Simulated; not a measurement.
A nudged elastic band was laid between two geometries of CH6Si + H (9 atoms, charge 0, multiplicity 2).

Level of theory: UKS r2SCAN-D4/def2-SVP.

```
movable images  : 9
climbing image  : yes
spring          : 5.0 eV/Å²
optimiser       : quadratic models (default)
start path      : through a guess of the saddle point
force threshold : 0.05 eV/Å
iteration limit : 60
end points      : relaxed
```

Image 0:

```xyz
9
Properties=species:S:1:pos:R:3
H -0.871 -0.398 0.921
C -0.366 -0.729 -0.002
Si 0.739 0.633 -0.678
H -1.729 0.091 2.857
H -1.142 -1.010 -0.730
H 0.218 -1.631 0.239
H -0.065 1.849 -1.013
H 1.778 1.018 0.326
H 1.437 0.178 -1.920
```

Image 10:

```xyz
9
Properties=species:S:1:pos:R:3
H -1.245 0.087 1.928
C -0.150 -1.048 -0.513
Si 0.735 0.567 -0.706
H -1.474 0.463 2.547
H -1.138 -1.238 -0.949
H 0.296 -1.909 0.000
H -0.245 1.688 -0.837
H 1.627 0.820 0.466
H 1.593 0.570 -1.936
```

Question: Which bonds break or form, and what moves?

Answer: Bonds broken: H1–C2. Bonds formed: H1–H4. CH6Si + H becomes CH5Si + H2.

Question: What energy profile does the band end with?

Answer: The run converged. The highest image is number 4 of 0 to 10, 25.5 kJ/mol above the first end and 31.7 kJ/mol above the last; the last end lies 6.2 kJ/mol below the first. A vibrational analysis at the climbing image gives one clearly imaginary mode, 1024i cm⁻¹: a first-order saddle point.

```tsv
image	path coordinate (Å)	energy (kJ/mol)	H1–C2 (Å)	H1–H4 (Å)
0	0.00	0.0	1.10	2.17
1	0.29	0.2	1.11	1.92
2	0.58	1.8	1.12	1.61
3	0.88	7.5	1.15	1.30
4	1.17	25.5	1.42	0.91
5	1.46	11.8	1.80	0.79
6	1.76	1.2	2.09	0.77
7	2.05	-3.7	2.35	0.76
8	2.34	-5.6	2.59	0.76
9	2.64	-6.1	2.80	0.76
10	2.93	-6.2	2.91	0.76
```

Question: What is the geometry of the highest image?

Answer: 
```xyz
9
Properties=species:S:1:pos:R:3
H -0.929 -0.264 1.207
C -0.366 -0.757 0.002
Si 0.715 0.630 -0.624
H -1.318 -0.008 1.987
H -1.282 -0.992 -0.558
H 0.129 -1.662 0.380
H -0.119 1.830 -0.934
H 1.729 0.994 0.411
H 1.442 0.228 -1.870
```

Question: What are the harmonic wavenumbers there?

Answer: 1024i, 127, 262, 473, 599, 608, 725, 849, 866, 923, 943, 945, 1090, 1109, 1361, 1911, 2201, 2225, 2229, 3103, 3203 cm⁻¹.

The band took 10 iterations and of the order of 6 core-minutes.

Run time: 3.2 min on 2 threads of Intel(R) Xeon(R) Platinum 8259CL CPU @ 2.50GHz (Skylake/Cascade Lake), with other jobs on the host, peak memory 0.2 GiB.
